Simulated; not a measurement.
Gas-phase electronic energies from the program, PBE0-D4/def2-TZVP geometries. CBS: MP2 limit from def2 TZ/QZ plus the TZ coupled-cluster correction, frozen cores. This one scheme is used for every species. Functionals use def2-TZVPP. B3LYP here is the variant with VWN-RPA as its local correlation; programs differ in this. HSE06 is defined as in plane-wave codes. Each species was taken in one conformer, which may not be the lowest.

`N=C(O)S` + HCl → `N=C(O)Cl` + H₂S  (substitution at a C–S bond)

`N=C(O)S`:

```xyz
7

N     1.010    0.542   -0.213
C     0.021   -0.228   -0.099
O     0.050   -1.471   -0.601
S    -1.559    0.009    0.663
H     0.870    1.453    0.205
H     0.921   -1.572   -1.010
H    -1.312    1.266    1.055
```

HCl:

Z-matrix (Å, degrees):
```
Cl
H 1 1.279
```

`N=C(O)Cl`:

Cartesian coordinates in Å:
```
N 0.338 0.573 -0.858
C 0.061 -0.078 0.173
O -1.146 -0.572 0.430
Cl 1.148 -0.478 1.467
H 1.305 0.873 -0.893
H -1.705 -0.319 -0.319
```

H₂S:

Cartesian coordinates in Å:
```
S -0.162 0.163 0.575
H -0.426 -0.900 -0.199
H 0.589 0.737 -0.377
```

```
         level  ΔE (kcal/mol)  difference from CCSD(T)/CBS
      B3LYP-D4            3.5                         -0.5
  CAM-B3LYP-D4            3.3                         -0.7
        B2PLYP            3.4                         -0.6
        revPBE            2.7                         -1.3
        r2SCAN            3.2                         -0.8
          PBE0            3.2                         -0.8
       r2SCANh            3.3                         -0.7
       r2SCAN0            3.4                         -0.6
         HSE06            3.2                         -0.8
         BHLYP            3.2                         -0.8
     CAM-B3LYP            3.0                         -1.0
MP2/def2-TZVPP            4.0                          0.0
 HF/def2-QZVPP            3.1                         -0.9
MP2/def2-QZVPP            4.2                          0.2
  HF/CBS(def2)            3.1                         -0.9
CCSD/CBS(def2)            3.9                         -0.1
   CCSD(T)/CBS            4.0                            0
```

Largest T1 diagnostic among the species: 0.014.

At CCSD(T), def2-SVP lies −1.5 kcal/mol from the extrapolated value and def2-TZVPP −0.3 kcal/mol. Leaving LDA and LC-ωPBE aside and taking each functional with its dispersion term where it has one, the values, not all of them listed here, spread over 0.6 kcal/mol, from ωB97X-V to PBE-QIDH.

CCSD(T)/CBS has its own doubt, a few kJ/mol and more with outer-core shells, so smaller differences from it don't rank the levels.

Wall-clock times of runs on species here (2 to 7 atoms): CCSD(T)/def2-SVP single point (4 runs), 0.1 to 2.4 s each; CAM-B3LYP-D4/def2-TZVPP single point (4 runs), 0.25 to 3.1 s each; LC-wPBE/def2-TZVPP single point (2 runs), 1.8 to 2.4 s each; CCSD(T)/def2-QZVPP single point (2 runs), 0.95 to 8 s each; MP2/def2-QZVPP single point (2 runs), 10 to 15 s each; PBE0-D4/def2-TZVP vibrational analysis (4 runs), 1.5 to 88 s each. They ran on 2 threads of AMD EPYC 7R43 or Arm Neoverse V1 (where recorded). Some hosts were shared, and the program was a development build.
